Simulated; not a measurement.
Molecule: C$_{6}$H$_{13}$S, net charge 0, doublet state. It need not be the lowest isomer of its formula. 
Coordinates optimised at B3LYP-D3(BJ)/def2-TZVP:
SMILES: CCCC[CH]SC
```xyz
20

C     -3.9847     0.7195    -0.3229
C     -2.5519     1.0096     0.1144
C     -1.5938    -0.1404    -0.1833
C     -0.1571     0.1437     0.2574
C      0.7647    -0.9921    -0.0349
S      2.4707    -0.9662     0.1713
C      2.9118     0.7670    -0.1270
H     -4.6483     1.5570    -0.1001
H     -4.0364     0.5301    -1.3978
H     -4.3794    -0.1629     0.1864
H     -2.1928     1.9156    -0.3849
H     -2.5328     1.2261     1.1875
H     -1.6032    -0.3572    -1.2560
H     -1.9501    -1.0478     0.3159
H      0.1908     1.0584    -0.2344
H     -0.1552     0.3743     1.3353
H      0.3683    -2.0000    -0.0566
H      3.9966     0.8203    -0.0531
H      2.4728     1.4252     0.6203
H      2.6037     1.0762    -1.1251
```
Charge 0, spin multiplicity 2.


Wanted: enthalpy of formation at 298 K (from the atomisation energy, B3LYP-D3(BJ)/def2-TZVP harmonic zero-point and thermal terms from the program, and the atoms' enthalpies of formation in the G2/97 table; no spin-orbit terms, and no core term in the frozen-core levels), in kJ/mol. Correlated levels leave the core frozen unless marked. UHF or UKS for open shells. No spin-orbit coupling. No relativistic terms. The coupled-cluster limit lacks core correlation, which all-electron functionals hold. Basis-set limits of correlation are two-point, X^-3; Hartree-Fock from the larger set. [CCSD(T)-MP2]/basis is that difference in the basis named.

```csv
level,program,enthalpy of formation at 298 K (kJ/mol)
HF/cc-pV(T+d)Z,unnamed code,1961.5
HF/cc-pV(Q+d)Z,unnamed code,1953.1
BLYP-D4/def2-TZVPD,unnamed code + dftd4,90.6
B97M-V/def2-TZVPD,unnamed code,37.2
BHLYP/def2-TZVPD,unnamed code,264.4
MP2/6-31G,unnamed code,1155.1
MP2/cc-pV(D+d)Z,unnamed code,528.7
```

Task: Estimate the value at RI-MP2/CBS(cc-pV(T+d)Z,cc-pV(Q+d)Z)+[CCSD(T)-MP2]/cc-pV(T+d)Z as computed with an electronic-structure code.

Result: 54.0 kJ/mol, so MP2/cc-pV(D+d)Z differs from it by 474.7 kJ/mol.
